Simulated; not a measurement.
Eight cases of atomisation energy of first-row species (electronic energies, kcal/mol), geometries: B3LYP-D3(BJ)/def2-TZVP. Functionals by the program in def2-TZVPD; columns hold the difference against the high level (AFQMC by cisd_afqmc): A = CCSD(T)/CBS(cc-pVQZ,cc-pV5Z) + [CCSDT(Q) - CCSD(T)]/cc-pVDZ + core + X2C; B = CCSD(T)/CBS(cc-pVQZ,cc-pV5Z) + [CCSDT(Q) - CCSD(T)]/cc-pVTZ + [CCSDTQ - CCSDT(Q)]/cc-pVDZ; C = CCSD(T)/CBS(cc-pVQZ,cc-pV5Z) + [CCSDT(Q) - CCSD(T)]/cc-pVTZ + core + X2C; D = CCSD(T)/CBS(cc-pVTZ,cc-pVQZ) + [CCSDT(Q) - CCSD(T)]/cc-pVDZ + core + X2C. The cases were drawn at random from those of this class that have a high level and all functionals, leaving out states under which another spin lies or may lie. Left out are anions, K, Ca, elements past Kr, ionisation of Li, Na and Mg, pi-pi* triplets of linear molecules and other triplets made from a closed-shell parent. Runs that doubt their state, and full CI more than 15 mEh from coupled cluster, are set aside; a case stays where another high level and all functionals remain. AFQMC serves as high level only in triple zeta or larger, with a steady walk, a bar under 0.8 kcal/mol and agreement with other high levels or trials where they ran; where none ran, an unstable determinant or (outside 3d species) a high T1 diagnostic also bars it, so strongly correlated cases are thinned. No case was kept or dropped by the size of a functional's miss. Each difference is the functional minus the high level; affinities count positive where energy is released, gaps as the second state minus the first. Open shells are spin-unrestricted; no spin-orbit coupling. Cores are frozen in correlated methods. Rows without X2C or -DK are non-relativistic. CBS(X,Y): correlation extrapolated as X^-3, Hartree-Fock from the larger set (Q,5: extrapolated as (X+1)exp(-9√X)). A bracket is a step between two methods taken in the basis named. Functionals run without relativity, which enters their misses. Double hybrids freeze cores in their MP2 part. 'core' is core correlation in cc-pwCVTZ, 'X2C' scalar relativity in cc-pVTZ-DK, both at CCSD(T). For partners of very few electrons the exact lower level stands in for a higher one. The T1 diagnostic of O3 (O=[O+][O-], singlet) reaches 0.026 in the sets run. The restricted determinant of O3 (O=[O+][O-], singlet) is unstable towards broken spin symmetry in at least one set run. The UHF reference of C2H2B ([BH]C#C, doublet) is spin-contaminated (<S^2> up to 0.18 over the pure value in the sets run).

```
case                               level   value
---------------------------------  -----  ------
C2H6O (SMILES CCO)                     D   812.0
O3 (ozone, SMILES O=[O+][O-])          B   146.4
C2H4F2 (SMILES CC(F)F)                 A   739.9
C3H7N (SMILES NC1CC1)                  D  1023.1
C3H4N2 (SMILES c1[nH]ccn1)             D   951.6
CHO2 (SMILES O=[C]O, doublet)          C   394.8
C2H2B (SMILES [BH]C#C, doublet)        C   479.6
C2H6N (SMILES C([CH2])N, doublet)      D   769.9
```

Predict the difference of PBE, r2SCAN, B2PLYP for each case and sum up.


```json
[
 {"case": "C2H6O (SMILES CCO)", "PBE": "8.2", "r2SCAN": "-4.2", "B2PLYP": "-13.1"},
 {"case": "O3 (ozone, SMILES O=[O+][O-])", "PBE": "37.8", "r2SCAN": "5.2", "B2PLYP": "-2.2"},
 {"case": "C2H4F2 (SMILES CC(F)F)", "PBE": "15.8", "r2SCAN": "-0.1", "B2PLYP": "-10.1"},
 {"case": "C3H7N (SMILES NC1CC1)", "PBE": "21.0", "r2SCAN": "-3.1", "B2PLYP": "-14.3"},
 {"case": "C3H4N2 (SMILES c1[nH]ccn1)", "PBE": "42.3", "r2SCAN": "1.2", "B2PLYP": "-7.4"},
 {"case": "CHO2 (SMILES O=[C]O, doublet)", "PBE": "25.0", "r2SCAN": "5.5", "B2PLYP": "-3.0"},
 {"case": "C2H2B (SMILES [BH]C#C, doublet)", "PBE": "21.8", "r2SCAN": "10.4", "B2PLYP": "0.8"},
 {"case": "C2H6N (SMILES C([CH2])N, doublet)", "PBE": "15.6", "r2SCAN": "0.5", "B2PLYP": "-9.4"}
]
```
PBE: mean +23.4, mean absolute 23.4, median absolute 21.4, largest +42.3; r2SCAN: mean +1.9, mean absolute 3.8, median absolute 3.7, largest +10.4; B2PLYP: mean -7.3, mean absolute 7.5, median absolute 8.4, largest -14.3 kcal/mol. PBE lies above in 8 and below in 0 of the eight.
